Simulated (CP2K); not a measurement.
**CH4OSi (SMILES CO[SiH]) at MNDOD**

What is the vertical ionisation energy of CH4OSi at MNDOD? 

Program for the calculation: CP2K 2026.2.

3 further runs of the same task are left out: 1 that didn't finish, 2 set aside as unsound or not needed.

## (1) The molecule

The species is CH4OSi (7 atoms), meant as a singlet with charge 0. SMILES: `CO[SiH]`. Geometry: relaxed at PBE0-D4/def2-TZVP. This is one conformer, not always the lowest.

Bond lengths: C1–O2 1.410 Å, O2–Si3 1.639 Å, C1–H4 1.092 Å, C1–H5 1.095 Å, C1–H6 1.092 Å, Si3–H7 1.552 Å. Angles: C1–O2–Si3 130.6°, O2–C1–H4 109.2°, O2–C1–H5 110.9°, O2–C1–H6 109.2°, O2–Si3–H7 97.1°, H4–C1–H5 109.5°, H4–C1–H6 108.5°, H5–C1–H6 109.5°.

## (2) Energy and gradient at MNDOD

Contents of molecule.xyz:

```xyz
7

C     -0.512400     0.485500    -0.338500
O     -0.443200    -0.446500     0.717600
Si     0.796900    -1.387300     1.229900
H     -1.296400     0.180800    -1.035500
H      0.443800     0.547500    -0.868700
H     -0.769300     1.467500     0.065400
H      1.841700    -0.915600     0.184100
```

Contents of gas.inp:

```
&FORCE_EVAL
   METHOD QS
   &DFT
      &QS
         METHOD MNDOD
         EPS_DEFAULT 1.0E-10
         &SE
            &COULOMB
               CUTOFF [angstrom] 50
               RC_RANGE [angstrom] 0
            &END COULOMB
            &EXCHANGE
               CUTOFF [angstrom] 50
               RC_RANGE [angstrom] 0
            &END EXCHANGE
         &END SE
      &END QS
      &POISSON
         PERIODIC NONE
         POISSON_SOLVER ANALYTIC
      &END POISSON
      &SCF
         SCF_GUESS ATOMIC
         EPS_SCF 1.0E-06
         MAX_SCF 40
         &OT
            MINIMIZER DIIS
            PRECONDITIONER FULL_ALL
         &END OT
         &OUTER_SCF
            EPS_SCF 1.0E-06
            MAX_SCF 8
         &END OUTER_SCF
      &END SCF
      &PRINT
         &MOMENTS
            PERIODIC F
            REFERENCE COM
            MAX_MOMENT 1
         &END MOMENTS
         &MO_CUBES
            NLUMO 5
            NHOMO -1
            WRITE_CUBE F
         &END MO_CUBES
         &HIRSHFELD OFF
         &END HIRSHFELD
      &END PRINT
   &END DFT
   &SUBSYS
      &CELL
         ABC 13.1 12.9 12.3
         PERIODIC NONE
      &END CELL
      &TOPOLOGY
         COORD_FILE_NAME molecule.xyz
         COORD_FILE_FORMAT XYZ
         &CENTER_COORDINATES
         &END CENTER_COORDINATES
      &END TOPOLOGY
   &END SUBSYS
   &PRINT
      &FORCES ON
      &END FORCES
   &END PRINT
&END FORCE_EVAL
&GLOBAL
   PROJECT_NAME gas
   RUN_TYPE ENERGY_FORCE
   PRINT_LEVEL MEDIUM
&END GLOBAL
```

Launch:

```console
OMP_NUM_THREADS=1 cp2k.psmp -i gas.inp > gas.out 2>&1
```

The log of the run:

```text
CP2K| version string:                                       CP2K version 2026.2
[...]
 GLOBAL| Method name                                                        CP2K
[...]
 GLOBAL| Run type                                                   ENERGY_FORCE
[...]
                             - Atoms:                                          7
[...]
                             - Spherical basis functions:                     21
[...]
 Number of electrons:                                                         18
[...]
     1 OT DIIS     0.15E+00    0.0     0.36093398       -18.3186013930 -1.83E+01
[...]
     4 OT DIIS     0.15E+00    0.0     0.00000089       -21.7636583450 -7.09E-10
  *** SCF run converged in     4 steps ***
  Core-core repulsion energy [eV]:                            870.93933011643242
  Core Hamiltonian energy [eV]:                              -940.90313520602683
  Two-electron integral energy [eV]:                        -1044.51091251936896
  Electronic energy [eV]:                                   -1463.15859146571120
  Total energy [eV]:                                         -592.21926134927890
  Atomic reference energy [eV]:                               591.53691827250282
  Heat of formation [kcal/mol]:                               -15.73520640645847
[...]
 SE_DIPOLE| Moment [Debye]          0.60683729      -0.67260522       0.49890352
 SE_DIPOLE| Derivative [a.u.]       0.00000000       0.00000000       0.00000000
 *** WARNING in qs_scf_post_se.F:140 :: Printing of MO cube files not ***
 *** implemented for Semi-Empirical method.                           ***
 ENERGY| Total FORCE_EVAL ( QS ) energy [hartree]            -21.763658345056911
 FORCES| Atomic forces [hartree/bohr]
 FORCES|   Atom     x               y               z               |f|
 FORCES|      1  6.79002756E-04 -1.45597088E-02  1.67567232E-02   2.22088707E-02
 FORCES|      2 -4.10779288E-02  2.52557903E-02 -1.00730514E-02   4.92617249E-02
 FORCES|      3  5.39396367E-02 -1.42532106E-02 -8.87667768E-03   5.64927767E-02
 FORCES|      4 -1.40735264E-02 -5.07188751E-03 -1.35196443E-02   2.01635555E-02
 FORCES|      5  1.42114875E-02  5.73750913E-03 -1.35268775E-02   2.04416683E-02
 FORCES|      6 -4.40968090E-03  1.84846004E-02  6.63081026E-03   2.01269317E-02
 FORCES|      7 -9.26899085E-03 -1.55930928E-02  2.26087174E-02   2.89864251E-02
 FORCES| Sum     5.82867088E-16  2.49800181E-16 -3.98986399E-16
 FORCES| Total atomic force                                       7.49215803E-16
[...]
```

Wall time 1.3 s (1 thread of Intel Xeon 6975P-C (Granite Rapids), shared host); peak memory 0.18 GiB.

## (3) The doublet cation, same level

molecule.xyz is that of step 2.

Contents of mol.inp:

```
&GLOBAL
  PROJECT mol
  RUN_TYPE ENERGY_FORCE
  PRINT_LEVEL MEDIUM
&END GLOBAL

&FORCE_EVAL
  METHOD Quickstep
  &DFT
    CHARGE 1
    MULTIPLICITY 2
    LSD T
    &QS
      METHOD MNDOD
      EPS_DEFAULT 1.0E-10
      &SE
        &COULOMB
          CUTOFF [angstrom] 50
          RC_RANGE [angstrom] 0
        &END COULOMB
        &EXCHANGE
          CUTOFF [angstrom] 50
          RC_RANGE [angstrom] 0
        &END EXCHANGE
      &END SE
    &END QS
    &POISSON
      PERIODIC NONE
      POISSON_SOLVER ANALYTIC
    &END POISSON
    &SCF
      SCF_GUESS ATOMIC
      EPS_SCF 1.0E-06
      MAX_SCF 100
      ADDED_MOS 2
      &DIAGONALIZATION
        ALGORITHM STANDARD
      &END DIAGONALIZATION
      &MIXING
        METHOD DIRECT_P_MIXING
        ALPHA 0.4
      &END MIXING
    &END SCF
    &PRINT
      &MOMENTS
        PERIODIC F
        REFERENCE COM
        MAX_MOMENT 1
      &END MOMENTS
      &MO ON
        ENERGIES T
        OCCUPATION_NUMBERS T
        NDIGITS 6
        &EACH
          QS_SCF 0
        &END EACH
        ADD_LAST NUMERIC
      &END MO
      &HIRSHFELD OFF
      &END HIRSHFELD
    &END PRINT
  &END DFT
  &SUBSYS
    &CELL
      ABC [angstrom] 13.1 12.9 12.3
      PERIODIC NONE
    &END CELL
    &TOPOLOGY
      COORD_FILE_NAME molecule.xyz
      COORD_FILE_FORMAT XYZ
      &CENTER_COORDINATES
      &END CENTER_COORDINATES
    &END TOPOLOGY
  &END SUBSYS
  &PRINT
    &FORCES ON
    &END FORCES
  &END PRINT
&END FORCE_EVAL
```

Launch:

```console
OMP_NUM_THREADS=1 cp2k.psmp mol.inp > mol.out
```

The log of the run:

```text
CP2K| version string:                                       CP2K version 2026.2
[...]
 GLOBAL| Method name                                                        CP2K
[...]
 GLOBAL| Run type                                                   ENERGY_FORCE
[...]
                             - Atoms:                                          7
[...]
                             - Spherical basis functions:                     21
[...]
 Number of electrons:                                                          9
[...]
     1 P_Mix/Diag. 0.40E+00    0.0     0.47072731       -16.7423298117 -1.67E+01
[...]
    17 DIIS/Diag.  0.39E-06    0.0     0.00000099       -21.4511567300 -2.11E-11
  *** SCF run converged in    17 steps ***
  Core-core repulsion energy [eV]:                            870.93933011643242
  Core Hamiltonian energy [eV]:                              -916.84069680858647
  Two-electron integral energy [eV]:                        -1075.62858650961721
  Electronic energy [eV]:                                   -1454.65499006339496
  Total energy [eV]:                                         -583.71565994696255
  Atomic reference energy [eV]:                               591.53691827250282
  Heat of formation [kcal/mol]:                               180.36251601184759
[...]
 SE_DIPOLE| Moment [Debye]         -2.41824586       2.85609005      -2.19259991
 SE_DIPOLE| Derivative [a.u.]       0.00000000       0.00000000       0.00000000
 ENERGY| Total FORCE_EVAL ( QS ) energy [hartree]            -21.451156729994057
 FORCES| Atomic forces [hartree/bohr]
 FORCES|   Atom     x               y               z               |f|
 FORCES|      1 -6.56963232E-03  5.72389380E-03 -3.50219933E-03   9.39086946E-03
 FORCES|      2 -1.63098284E-02 -1.22069726E-02  2.19760174E-02   2.99660812E-02
 FORCES|      3  3.41199037E-02  1.90692961E-02 -3.84339802E-02   5.48176679E-02
 FORCES|      4 -1.42272509E-02 -6.82463651E-03 -1.23844741E-02   2.00590511E-02
 FORCES|      5  1.58758767E-02  3.74518705E-03 -1.19941949E-02   2.02467429E-02
 FORCES|      6 -4.19995332E-03  1.76193508E-02  8.52824408E-03   2.00202916E-02
 FORCES|      7 -8.68911545E-03 -2.71261186E-02  3.58105870E-02   4.57572418E-02
 FORCES| Sum     0.00000000E+00  2.81025203E-16 -6.93889390E-18
 FORCES| Total atomic force                                       2.81110855E-16
[...]
```

Wall time 0.99 s (1 thread of Intel Xeon 6975P-C (Granite Rapids), shared host); peak memory 0.19 GiB.

## (4) Summary of results

At MNDOD:

| quantity | value |
| --- | --- |
| singlet CH4OSi: total energy | -21.76366 Eh |
| singlet CH4OSi: dipole moment | 1.03 D |
| singlet CH4OSi: heat of formation at this unrelaxed shape | -15.7 kcal/mol |
| singlet CH4OSi: largest force on an atom | 2.905 eV/Å |
| doublet cation: total energy | -21.45116 Eh |
| doublet cation: HOMO energy (highest over α and β) | -16.68 eV |
| doublet cation: LUMO energy (lowest over α and β) | -8.30 eV |
| doublet cation: heat of formation at this unrelaxed shape | 180.4 kcal/mol |
| doublet cation: largest force on an atom | 2.819 eV/Å |
| vertical ionisation energy (to the doublet cation) | 8.504 eV |

Removing an electron at fixed nuclei costs 8.50 eV (820 kJ/mol). The largest force (singlet CH4OSi) is 2.90 eV/Å: the shape isn't a stationary point for this species at this level.
